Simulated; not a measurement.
**Pulling the pair apart**

The pair of H₂O (SMILES O, atoms 1–3) and C₂H₄O (SMILES CC=O, atoms 4–10), both closed shells, in one local arrangement (a lower one may exist), relaxed at PBE0-D4/def2-TZVP:

O1  (-0.530, 0.138, -2.744)
H2  (-0.044, -0.078, -3.541)
H3  (-0.196, -0.470, -2.066)
C4  (0.179, 0.093, 1.834)
C5  (0.029, -0.010, 0.356)
O6  (0.291, -0.998, -0.284)
H7  (0.853, 0.922, 2.072)
H8  (0.558, -0.837, 2.256)
H9  (-0.790, 0.345, 2.277)
H10  (-0.350, 0.894, -0.161)
(Å)

C₂H₄O is shifted rigidly along the line between the mean atom positions of the two fragments (negative: closer). Counterpoise interaction energies in kcal/mol. Program: an electronic-structure code. Basis: def2-TZVPPD. Cores are frozen in the correlated methods.

```csv
shift (Å),r2SCAN-D4,MP2,PBE0-D4
-0.19,-5.54,-4.35,-5.38
-0.10,-6.04,-5.02,-5.89
0.00,-6.16,-5.29,-6.04
0.10,-6.04,-5.30,-5.94
0.23,-5.63,-5.05,-5.58
0.48,-4.60,-4.25,-4.64
0.96,-2.85,-2.73,-2.96
1.92,-1.15,-1.13,-1.21
```

Question: What does CCSD(T) give at these shifts? (Judge from chemistry; the value comes from the calculation.)

Answer: Computed: -4.34, -5.04, -5.33, -5.36, -5.11, -4.30, -2.76, -1.14 kcal/mol. For zero shift, CCSD(T) at an estimated basis limit (MP2 extrapolated from triple and quadruple zeta, plus CCSD(T) − MP2 in triple zeta) gives -5.82 kcal/mol. These are counterpoise interaction energies, counted from the two frozen fragments.

The T1 diagnostic stays at or below 0.014.

For scale, one of the runs: CCSD(T)/def2-TZVPPD, 256 basis functions, launched by `dft run in.yaml --threads 4 --pin off --events-out ev --progress --plain --max-ram 9574MiB`. Hardware: 4 CPU threads of an Intel Xeon 6975P-C, shared host. Wall time 35 s; peak host memory 6.6 GiB.
